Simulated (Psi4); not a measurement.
C$_{3}$H$_{9}$N, triplet, at the geometry of the source list (a higher spin typed on purpose: for a closed-shell molecule this is an excited state), atoms displaced at random by about 0.03 Å a coordinate; HF/6-31G, gradient run with Psi4.

The Psi4 input:
```
memory 2 GB

molecule {
0 3
  C    -0.33937291    1.31373661    0.31502720
  N    -0.11568571   -0.16316594    0.45235857
  C     1.27823784   -0.47592790    0.27146786
  C    -0.95740116   -0.89288710   -0.54880246
  H    -0.06217224    1.69179980   -0.73620043
  H     0.17264296    1.81248810    1.01331707
  H    -1.37594254    1.51811666    0.41303916
  H     1.68767472   -0.21333159   -0.72442949
  H     1.41006687   -1.57037678    0.49632683
  H     1.81901926    0.13780100    1.06137061
  H    -0.69118972   -0.65375999   -1.57437931
  H    -0.83643784   -1.90250913   -0.31459957
  H    -2.01795672   -0.63252138   -0.34685780
symmetry c1
no_reorient
no_com
}

set basis 6-31g
set reference uhf

gradient('scf')
print_variables()
```

Output, abridged:

```
gradient() will perform analytic gradient computation.

   => Loading Basis Set <=

    Name: 6-31G
    Role: ORBITAL
    Keyword: BASIS

         ---------------------------------------------------------
                                   SCF
               by Justin Turney, Rob Parrish, Andy Simmonett
                          and Daniel G. A. Smith
                              UHF Reference
         ---------------------------------------------------------

  ==> Geometry <==

    Molecular point group: c1
    Full point group: C1

    Geometry (in Angstrom), charge = 0, multiplicity = 3:

       Center              X                  Y                   Z               Mass
    ------------   -----------------  -----------------  -----------------  -----------------
         C           -0.339372910000     1.313736610000     0.315027200000    12.000000000000
         N           -0.115685710000    -0.163165940000     0.452358570000    14.003074004430
         C            1.278237840000    -0.475927900000     0.271467860000    12.000000000000
         C           -0.957401160000    -0.892887100000    -0.548802460000    12.000000000000
         H           -0.062172240000     1.691799800000    -0.736200430000     1.007825032230
         H            0.172642960000     1.812488100000     1.013317070000     1.007825032230
         H           -1.375942540000     1.518116660000     0.413039160000     1.007825032230
         H            1.687674720000    -0.213331590000    -0.724429490000     1.007825032230
         H            1.410066870000    -1.570376780000     0.496326830000     1.007825032230
         H            1.819019260000     0.137801000000     1.061370610000     1.007825032230
         H           -0.691189720000    -0.653759990000    -1.574379310000     1.007825032230
         H           -0.836437840000    -1.902509130000    -0.314599570000     1.007825032230
         H           -2.017956720000    -0.632521380000    -0.346857800000     1.007825032230

  Running in c1 symmetry.

  Rotational constants: A =      0.28448  B =      0.27934  C =      0.16312 [cm^-1]
  Rotational constants: A =   8528.45331  B =   8374.38003  C =   4890.19876 [MHz]
  Nuclear repulsion =  137.718848133335598

  Charge       = 0
  Multiplicity = 3
  Electrons    = 34
  Nalpha       = 18
  Nbeta        = 16

  ==> Algorithm <==

  SCF Algorithm Type is DF.
  DIIS enabled.
  MOM disabled.
  Fractional occupation disabled.
  Guess Type is SAD.
  Energy threshold   = 1.00e-08
  Density threshold  = 1.00e-08
  Integral threshold = 1.00e-12

  ==> Primary Basis <==

  Basis Set: 6-31G
    Blend: 6-31G
    Number of shells: 38
    Number of basis functions: 54
    Number of Cartesian functions: 54
    Spherical Harmonics?: false
    Max angular momentum: 1

   => Loading Basis Set <=

    Name: (6-31G AUX)
    Role: JKFIT
    Keyword: DF_BASIS_SCF

  ==> Integral Setup <==

  SCF_SUBTYPE=INCORE selected. In-core MEM_DF algorithm will be used.
  Using in-core AOs.

  ==> MemDFJK: Density-Fitted J/K Matrices <==

    J tasked:                   Yes
    K tasked:                   Yes
    wK tasked:                   No
    Algorithm:                 Core
    Schwarz Cutoff:           1E-12
    Mask sparsity (%):       0.2058
    Fitting Condition:        1E-10

   => Auxiliary Basis Set <=

  Basis Set: (6-31G AUX)
    Blend: CC-PVDZ-JKFIT
    Number of shells: 177
    Number of basis functions: 549
    Number of Cartesian functions: 549
    Spherical Harmonics?: false
    Max angular momentum: 3

  Minimum eigenvalue in the overlap matrix is 1.1717998608E-02.
  Reciprocal condition number of the overlap matrix is 2.2012139082E-03.
    Using symmetric orthogonalization.

  ==> Pre-Iterations <==

  SCF Guess: Superposition of Atomic Densities via on-the-fly atomic UHF (no occupation information).

   -------------------------
    Irrep   Nso     Nmo
   -------------------------
     A         54      54
   -------------------------
    Total      54      54
   -------------------------

  ==> Iterations <==

                           Total Energy        Delta E     RMS |[F,P]|

   @DF-UHF iter SAD:  -172.43863253286327   -1.72439e+02   0.00000e+00
   @DF-UHF iter   1:  -172.80392734093670   -3.65295e-01   6.06155e-03 DIIS/ADIIS
   @DF-UHF iter   2:  -172.88555756597142   -8.16302e-02   2.29451e-03 DIIS/ADIIS
   @DF-UHF iter   3:  -172.89822029718650   -1.26627e-02   8.41864e-04 DIIS/ADIIS
   @DF-UHF iter   4:  -172.90207240872141   -3.85211e-03   3.02834e-04 DIIS/ADIIS
   @DF-UHF iter   5:  -172.90286700704453   -7.94598e-04   1.89606e-04 DIIS/ADIIS
   @DF-UHF iter   6:  -172.90312543173064   -2.58425e-04   1.02224e-04 DIIS/ADIIS
   @DF-UHF iter   7:  -172.90335434744506   -2.28916e-04   5.69084e-05 DIIS
   @DF-UHF iter   8:  -172.90345133140369   -9.69840e-05   2.55871e-05 DIIS
   @DF-UHF iter   9:  -172.90346926386894   -1.79325e-05   1.38937e-05 DIIS
   @DF-UHF iter  10:  -172.90347316636203   -3.90249e-06   6.55410e-06 DIIS
   @DF-UHF iter  11:  -172.90347406218979   -8.95828e-07   2.36745e-06 DIIS
   @DF-UHF iter  12:  -172.90347415064059   -8.84508e-08   1.17585e-06 DIIS
   @DF-UHF iter  13:  -172.90347417593841   -2.52978e-08   5.47703e-07 DIIS
   @DF-UHF iter  14:  -172.90347418306325   -7.12484e-09   2.42416e-07 DIIS
   @DF-UHF iter  15:  -172.90347418414117   -1.07792e-09   1.12422e-07 DIIS
   @DF-UHF iter  16:  -172.90347418435869   -2.17511e-10   5.46135e-08 DIIS
   @DF-UHF iter  17:  -172.90347418440959   -5.09033e-11   3.06112e-08 DIIS
   @DF-UHF iter  18:  -172.90347418442482   -1.52340e-11   1.70815e-08 DIIS
   @DF-UHF iter  19:  -172.90347418443002   -5.20117e-12   7.06044e-09 DIIS
  Energy and wave function converged.

  ==> Post-Iterations <==

   @Spin Contamination Metric:   1.505323654E-02
   @S^2 Expected:                2.000000000E+00
   @S^2 Observed:                2.015053237E+00
   @S   Expected:                1.000000000E+00
   @S   Observed:                1.000000000E+00

    Orbital Energies [Eh]
    ---------------------

    Alpha Occupied:

[...]
    Alpha Virtual:

[...]
    Beta Occupied:

[...]
      16A     -0.503598

    Beta Virtual:

[...]
    Final Occupation by Irrep:
              A
    DOCC [    16 ]
    SOCC [     2 ]
    NA   [    18 ]
    NB   [    16 ]

  @DF-UHF Final Energy:  -172.90347418443002

   => Energetics <=

    Nuclear Repulsion Energy =            137.7188481333355980
    One-Electron Energy =                -504.1407726262909250
    Two-Electron Energy =                 193.5184503085253027
    Total Energy =                       -172.9034741844300243

  UHF NO Occupations:
  HONO-2 :   16  A 1.9976057
  HONO-1 :   17  A 1.0000000
  HONO-0 :   18  A 1.0000000
  LUNO+0 :   19  A 0.0023943
  LUNO+1 :   20  A 0.0013593
  LUNO+2 :   21  A 0.0012066
  LUNO+3 :   22  A 0.0010479

Computation Completed

Properties will be evaluated at   0.000000,   0.000000,   0.000000 [a0]

Properties computed using the SCF density matrix

 Multipole Moments:

 ------------------------------------------------------------------------------------
     Multipole            Electronic (a.u.)      Nuclear  (a.u.)        Total (a.u.)
 ------------------------------------------------------------------------------------

 L = 1.  Multiply by 2.5417464519 to convert [e a0] to [Debye]
 Dipole X            :          1.4403457           -1.5407175           -0.1003718
 Dipole Y            :          2.3961511           -2.4281568           -0.0320057
 Dipole Z            :         -4.9758148            5.0649435            0.0891287
 Magnitude           :                                                    0.1379956

 ------------------------------------------------------------------------------------

         ------------------------------------------------------------
                                   SCF GRAD
                          Rob Parrish, Justin Turney,
                       Andy Simmonett, and Alex Sokolov
         ------------------------------------------------------------

  ==> Geometry <==

    Molecular point group: c1
    Full point group: C1

    Geometry (in Angstrom), charge = 0, multiplicity = 3:

       Center              X                  Y                   Z               Mass
    ------------   -----------------  -----------------  -----------------  -----------------
         C           -0.339372910000     1.313736610000     0.315027200000    12.000000000000
         N           -0.115685710000    -0.163165940000     0.452358570000    14.003074004430
         C            1.278237840000    -0.475927900000     0.271467860000    12.000000000000
         C           -0.957401160000    -0.892887100000    -0.548802460000    12.000000000000
         H           -0.062172240000     1.691799800000    -0.736200430000     1.007825032230
         H            0.172642960000     1.812488100000     1.013317070000     1.007825032230
         H           -1.375942540000     1.518116660000     0.413039160000     1.007825032230
         H            1.687674720000    -0.213331590000    -0.724429490000     1.007825032230
         H            1.410066870000    -1.570376780000     0.496326830000     1.007825032230
         H            1.819019260000     0.137801000000     1.061370610000     1.007825032230
         H           -0.691189720000    -0.653759990000    -1.574379310000     1.007825032230
         H           -0.836437840000    -1.902509130000    -0.314599570000     1.007825032230
         H           -2.017956720000    -0.632521380000    -0.346857800000     1.007825032230

  Nuclear repulsion =  137.718848133335598

  ==> Basis Set <==

  Basis Set: 6-31G
    Blend: 6-31G
    Number of shells: 38
    Number of basis functions: 54
    Number of Cartesian functions: 54
    Spherical Harmonics?: false
    Max angular momentum: 1

  ==> DFJKGrad: Density-Fitted SCF Gradients <==

    Gradient:                    1
    J tasked:                  Yes
    K tasked:                  Yes
    wK tasked:                  No
    Integrals threads:           1
    Schwarz Cutoff:          1E-12
    Fitting Condition:       1E-10

   => Auxiliary Basis Set <=

  Basis Set: (6-31G AUX)
    Blend: CC-PVDZ-JKFIT
    Number of shells: 177
    Number of basis functions: 549
    Number of Cartesian functions: 549
    Spherical Harmonics?: false
    Max angular momentum: 3

  -Total Gradient:
     Atom            X                  Y                   Z
    ------   -----------------  -----------------  -----------------
       1        0.040643779385    -0.003432146882     0.039947346484
       2       -0.004555773766    -0.050658527922     0.108454149571
       3       -0.066447250394     0.031108264155    -0.062119092182
       4        0.055888035373     0.009055282873    -0.021652680950
       5       -0.003604584961     0.032348127581    -0.024692055363
       6       -0.043753212839    -0.034265169428    -0.051037394405
       7        0.020834447334     0.003320786996    -0.005028325480
       8        0.023857005394    -0.000667335685    -0.006266050086
       9        0.002103028874    -0.020223266661     0.009434326440
      10        0.008042338321     0.012444753797     0.016937898123
      11       -0.012408782045    -0.009032288072    -0.008277924225
      12       -0.007648635942     0.034990314316     0.001894514204
      13       -0.012950394732    -0.004988795069     0.002405287870

  Variable Map:
  ----------------------------------------------------------------------------
[...]
  Array Variable Map:
  ----------------------------------------------------------------------------
[...]
[...]
```
